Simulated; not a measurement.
One start relaxed at several levels (unnamed code in def2-TZVPD; correlated levels with the program's default frozen cores; r2SCANh unrestricted, CAM-B3LYP unrestricted, MP2 restricted, CCSD(T) restricted): [CH3S]−, multiplicity 1.

```xyz
5

C     -0.1378    -0.0211    -0.0015
S      1.7062     0.0788     0.0241
H     -0.5145    -0.6493    -0.8005
H     -0.4763    -0.4243     0.9346
H     -0.5776     1.0160    -0.1567
```
Charge -1, spin multiplicity 1.

MP2 started from a stationary point reached with r2SCANh/def2-TZVPD; CCSD(T) started from a stationary point reached with r2SCANh/def2-TZVPD. Bonds are judged by distance (1.2 times the sum of covalent radii, 1.32 for bridging hydrogen, 1.5 where pieces are held stiffly; atoms across a flat four-ring of two O, N, S or halogen bridges, and doubly bridged s-block atoms, are not joined).

| level | first stationary point | lowering from it (kcal/mol) | final structure | point group | C–S bonds (Å) | C–H bonds (Å) | lowest mode (cm⁻¹) | rough cost (core-s, shared machine) |
|---|---|---|---|---|---|---|---|---|
| r2SCANh | minimum | 0.0 | same bonds, tetrahedral | C3v | 1.824 | 1.096 | 714 | 100 |
| CAM-B3LYP | minimum | 0.0 | same bonds, tetrahedral | C3v | 1.827 | 1.095 | 716 | 80 |
| MP2 | minimum | 0.0 | same bonds, tetrahedral | C3v | 1.829 | 1.096 | 720 | 60 (from a pre-relaxed start) |
| CCSD(T) | minimum | 0.0 | same bonds, tetrahedral | C3v | 1.841 | 1.100 | 698 | 800 (from a pre-relaxed start) |

No other multiplicity that converged ends lower.
r2SCANh, CAM-B3LYP: At the end point <S²> = 0.00.
